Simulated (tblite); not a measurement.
# C2H4FNO (SMILES C/N=C(/O)F): IPEA1-xTB

What is the vertical ionisation energy of C2H4FNO at IPEA1-xTB? The job is set up through a Python script.

The results are computed with tblite 0.8.0.

34 further runs of the same task are left out: 34 set aside as unsound or not needed.

**1. The molecule**

The species is C2H4FNO (9 atoms), meant as a singlet with charge 0. As SMILES, `C/N=C(/O)F`. The shape is that of a PBE0-D4/def2-TZVP optimisation. This is one conformer, not always the lowest.

Bond lengths: C1–N2 1.441 Å, N2–C3 1.244 Å, C3–O4 1.328 Å, C3–F5 1.328 Å, C1–H6 1.093 Å, C1–H7 1.093 Å, C1–H8 1.094 Å, O4–H9 0.965 Å. Some angles: C1–N2–C3 121.0°, N2–C3–O4 125.4°, N2–C3–F5 126.3°, O4–C3–F5 108.4°, N2–C1–H6 109.1°, N2–C1–H7 109.1°, N2–C1–H8 114.1°, C3–O4–H9 106.2°, H6–C1–H7 107.0°, H6–C1–H8 108.6°.

**2. Energy and forces at IPEA1-xTB**

molecule.xyz

```xyz
9

C      1.128200     0.409700     0.602900
N      0.237000    -0.519200    -0.045400
C     -0.887500    -0.159600    -0.437800
O     -1.775900    -0.939200    -1.043000
F     -1.406500     1.057900    -0.326400
H      2.061600     0.464500     0.037400
H      1.378300     0.031500     1.597100
H      0.721900     1.420000     0.705400
H     -1.368600    -1.811800    -1.107200
```

calc.py

```python
import json
import numpy as np
from tblite.interface import Calculator
from tblite.interface import symbols_to_numbers

symbols = list(map(str, np.loadtxt("molecule.xyz", skiprows=2, usecols=0, dtype=str, ndmin=1)))
numbers = np.array(symbols_to_numbers(symbols))
positions = np.loadtxt("molecule.xyz", skiprows=2, usecols=(1, 2, 3), ndmin=2) / 0.52917721

calculator = Calculator("IPEA1-xTB", numbers, positions, charge=0, uhf=0)
calculator.set("verbosity", 0)
calculator.set("accuracy", 0.1)
calculator.add("spin-polarization", 1.0)
res = calculator.singlepoint()

print(f"Total energy: {res.get('energy') * 27.211386:.8f} eV")
eps = np.atleast_2d(res.get("orbital-energies")) * 27.211386
occ = np.atleast_2d(res.get("orbital-occupations"))
filled = occ.sum(axis=0) if eps.shape[0] == 1 else occ[0]
homo = np.nonzero(filled > 0.5)[0].max()
print("  MO   occupation   energy/eV")
for i in range(max(0, homo - 4), min(eps.shape[1], homo + 5)):
    print(f"{i + 1:4d} {filled[i]:10.4f} {eps[0, i]:12.4f}")
mu = res.get("dipole") * 2.541746
print(f"Dipole moment: {np.linalg.norm(mu):.4f} D, components " + " ".join(f"{c:.4f}" for c in mu))
q = res.get("charges")
g = res.get("gradient")
print("atom     charge      dE/dx        dE/dy        dE/dz   (Eh/bohr)")
for i, s in enumerate(symbols):
    print(f"{s:<2}{i + 1:<3} {q[i]:9.4f} {g[i, 0]:12.7f} {g[i, 1]:12.7f} {g[i, 2]:12.7f}")
print(f"gradient norm {np.linalg.norm(g):.6f} Eh/bohr")
out = {k: np.asarray(res.get(k)).tolist() for k in ("energy", "gradient", "charges", "dipole", "orbital-energies", "orbital-occupations")}
out.update(symbols=symbols, positions=(positions * 0.529177210903).tolist())
json.dump(out, open("results.json", "w"))
```

Run with:

```console
$ python calc.py
```

Output:

```text
Total energy: -572.49398297 eV
  MO   occupation   energy/eV
  11     1.0000     -15.2206
  12     1.0000     -15.0723
  13     1.0000     -14.6741
  14     1.0000     -12.5228
  15     1.0000     -12.2709
  16     0.0000      -7.0857
  17     0.0000      -5.6457
  18     0.0000      -5.3312
  19     0.0000       1.9145
Dipole moment: 1.4897 D, components 1.0307 -1.0643 0.1550
atom     charge      dE/dx        dE/dy        dE/dz   (Eh/bohr)
C 1      0.0029   -0.0084641    0.0041092   -0.0025577
N 2     -0.2663   -0.0026470   -0.0101539   -0.0039600
C 3      0.2843    0.0197407    0.0128718    0.0121428
O 4     -0.2493   -0.0168700   -0.0022552   -0.0079812
F 5     -0.1383   -0.0040029   -0.0074573   -0.0038035
H 6      0.0373    0.0008844   -0.0005642    0.0007596
H 7      0.0373    0.0012483   -0.0003275   -0.0000776
H 8      0.0403    0.0032948    0.0003014    0.0015290
H 9      0.2520    0.0068156    0.0034757    0.0039487
gradient norm 0.038130 Eh/bohr
```

It took 0.45 s on 1 thread of Intel Xeon at 2.50GHz (Skylake/Cascade Lake), shared host.

**3. The doublet cation at the same level**

job.py

```python
"""IPEA1-xTB energy and gradient"""
import json
import numpy as np
from tblite.interface import Calculator
from tblite.interface import symbols_to_numbers

geometry = """
C      1.128200     0.409700     0.602900
N      0.237000    -0.519200    -0.045400
C     -0.887500    -0.159600    -0.437800
O     -1.775900    -0.939200    -1.043000
F     -1.406500     1.057900    -0.326400
H      2.061600     0.464500     0.037400
H      1.378300     0.031500     1.597100
H      0.721900     1.420000     0.705400
H     -1.368600    -1.811800    -1.107200
"""
lines = [l.split() for l in geometry.strip().splitlines()]
symbols = [l[0] for l in lines]
numbers = np.array(symbols_to_numbers(symbols))
positions = np.array([l[1:4] for l in lines], float) / 0.5291772

tb = Calculator("IPEA1-xTB", numbers, positions, charge=1, uhf=1)
tb.set("verbosity", 0)
tb.set("accuracy", 0.1)
tb.add("spin-polarization", 1.0)
result = tb.singlepoint()

print(f"total energy: {result.get('energy') * 627.5095:.8f} kcal/mol")
eps = np.atleast_2d(result.get("orbital-energies")) * 27.211386
occ = np.atleast_2d(result.get("orbital-occupations"))
filled = occ.sum(axis=0) if eps.shape[0] == 1 else occ[0]
homo = np.nonzero(filled > 0.5)[0].max()
print("  MO   occupation   energy/eV")
for i in range(max(0, homo - 4), min(eps.shape[1], homo + 5)):
    print(f"{i + 1:4d} {filled[i]:10.4f} {eps[0, i]:12.4f}")
mu = result.get("dipole") * 2.541746
print(f"dipole: {np.linalg.norm(mu):.4f} D, components " + " ".join(f"{c:.4f}" for c in mu))
q = result.get("charges")
g = result.get("gradient")
print("atom     charge      dE/dx        dE/dy        dE/dz   (Eh/bohr)")
for i, s in enumerate(symbols):
    print(f"{s:<2}{i + 1:<3} {q[i]:9.4f} {g[i, 0]:12.7f} {g[i, 1]:12.7f} {g[i, 2]:12.7f}")
print(f"gradient norm {np.linalg.norm(g):.6f} Eh/bohr")
out = {k: np.asarray(result.get(k)).tolist() for k in ("energy", "gradient", "charges", "dipole", "orbital-energies", "orbital-occupations")}
out.update(symbols=symbols, positions=(positions * 0.529177210903).tolist())
json.dump(out, open("results.json", "w"))
```

Run with:

```console
$ python job.py
```

Output:

```text
total energy: -12851.40680988 kcal/mol
  MO   occupation   energy/eV
  11     1.0000     -20.8454
  12     1.0000     -20.8195
  13     1.0000     -20.5876
  14     1.0000     -18.6757
  15     1.0000     -18.4478
  16     0.0000     -13.1244
  17     0.0000     -11.6339
  18     0.0000     -11.1249
  19     0.0000      -3.6981
dipole: 2.1211 D, components 1.2285 -1.7288 0.0340
atom     charge      dE/dx        dE/dy        dE/dz   (Eh/bohr)
C 1      0.0477    0.0348638    0.0121267    0.0186491
N 2     -0.0859   -0.0857532   -0.0180478   -0.0425510
C 3      0.3532    0.1265616   -0.0138394    0.0514795
O 4     -0.0983   -0.0502311   -0.0303478   -0.0303830
F 5     -0.0292   -0.0213131    0.0223918   -0.0030836
H 6      0.1811   -0.0063033    0.0074505   -0.0023427
H 7      0.1811   -0.0074431    0.0067344    0.0002556
H 8      0.1159    0.0036497    0.0020253    0.0021651
H 9      0.3344    0.0059687    0.0115063    0.0058109
gradient norm 0.189255 Eh/bohr
```

It took 0.39 s on 1 thread of Intel Xeon at 2.50GHz (Skylake/Cascade Lake), shared host.

**4. Results**

Level: IPEA1-xTB.

```
                                             quantity         value
                        singlet C2H4FNO: total energy  -21.03877 Eh
                       singlet C2H4FNO: dipole moment        1.49 D
                         singlet C2H4FNO: HOMO energy     -12.27 eV
                         singlet C2H4FNO: LUMO energy      -7.09 eV
                       singlet C2H4FNO: HOMO–LUMO gap       5.19 eV
            singlet C2H4FNO: largest force on an atom    1.363 eV/Å
                         doublet cation: total energy  -20.48002 Eh
doublet cation: HOMO energy (as the program lists it)     -18.45 eV
doublet cation: LUMO energy (as the program lists it)     -13.12 eV
             doublet cation: largest force on an atom    7.062 eV/Å
   vertical ionisation energy (to the doublet cation)     15.204 eV
```

What this shows: The vertical ionisation energy comes to 15.20 eV (1467 kJ/mol). The largest force (singlet C2H4FNO) is 1.36 eV/Å: the shape isn't a stationary point for this species at this level. xTB total energies overstate such differences by several eV unless an empirical shift is taken off; none is applied here.
